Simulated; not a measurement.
A nudged elastic band was laid between two geometries of AlH5OSi (8 atoms, charge 0, multiplicity 1).

Theory: RKS PBE-D4/def2-SVP.

```yaml
movable_images: 9
climbing_image: yes
spring: 5.0 eV/Å²
optimiser: quadratic models (default)
start_path: through a guess of the saddle point
force_threshold: 0.03 eV/Å
iteration_limit: 60
end_points: relaxed
```

Image 0:

```xyz
8
Properties=species:S:1:pos:R:3
Al 0.592 0.059 -0.335
O 0.211 -0.170 1.320
Si -0.361 -0.476 2.850
H -1.632 -1.283 2.794
H 0.661 -1.248 3.641
H -0.645 0.822 3.560
H 2.097 0.433 -0.697
H -0.578 -0.117 -1.404
```

Image 10:

```xyz
8
Properties=species:S:1:pos:R:3
Al 0.394 -0.575 -0.816
O 0.673 0.480 0.829
Si -0.228 -0.421 2.107
H -1.730 -0.330 2.130
H 0.374 -1.687 2.657
H 0.175 0.617 3.170
H 1.138 1.302 1.081
H -0.451 -1.365 0.571
```

Q: Which bonds break or form, and what moves?

A: Bonds broken: Al1–H7. Bonds formed: O2–H7.

Q: Give the energies along the band, and the barrier.

A: It converged. The highest image is number 5 of 0 to 10, 2.83 eV above the first end and 0.95 eV above the last; the last end lies 1.89 eV above the first. Neighbouring images differ by up to 1.2 eV, so the band resolves the path poorly. A vibrational analysis at the climbing image gives one clearly imaginary mode, 1298i cm⁻¹: a first-order saddle point. The orbitals stay closed-shell, which can raise the energy where a bond breaks towards radicals; this wasn't checked here.

```
image  path coordinate (Å)  energy (eV)  Al1–H7 (Å)  O2–H7 (Å)
    0                 0.00         0.00        1.59       2.83
    1                 0.56         0.00        1.59       2.82
    2                 1.12         0.00        1.59       2.82
    3                 1.68         0.37        1.58       2.43
    4                 2.25         1.61        1.60       1.89
    5                 2.81         2.83        1.75       1.28
    6                 3.58         2.24        2.40       0.98
    7                 4.36         2.17        2.61       0.98
    8                 5.13         2.15        2.66       0.98
    9                 5.91         2.05        2.74       0.98
   10                 6.68         1.89        2.77       0.98
```

Q: What is the geometry of the highest image?

A: 
```xyz
8
Properties=species:S:1:pos:R:3
Al 0.609 -0.086 -0.770
O 0.391 -0.128 1.126
Si -0.221 -0.322 2.711
H -1.647 -0.790 2.618
H 0.605 -1.341 3.443
H -0.155 0.990 3.440
H 1.549 0.202 0.677
H -0.787 -0.504 -1.516
```

Run time: 4.4 min on 1 thread of Intel(R) Xeon(R) 6975P-C (Granite Rapids), with other jobs on the host, peak memory 0.18 GiB.
